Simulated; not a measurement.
We consider rock-salt EuSe, described by r²SCAN-D4 (plane waves, PAW).

Settings: plane-wave cutoff 500 eV, 12×12×12 k mesh, Fermi–Dirac smearing 0.05 eV, spin-polarised with parallel moments, scalar-relativistic PAW data made under PBE.

Computed at the level's own relaxed cell.

Give the computed equilibrium volume per atom and equilibrium lattice constant a.


equilibrium volume per atom: 28.34 Å³/atom
equilibrium lattice constant a: 6.098 Å

Note: the magnetic order was assumed, not searched for or taken from measurement; the 4f shell is treated without U or exact exchange, so its levels and filling can be wrong.

Spin–orbit coupling is not included.

Static lattice: no zero-point or thermal effects.

Computing time: around 2.0 core-minutes (rough).

The program is an electronic-structure code.
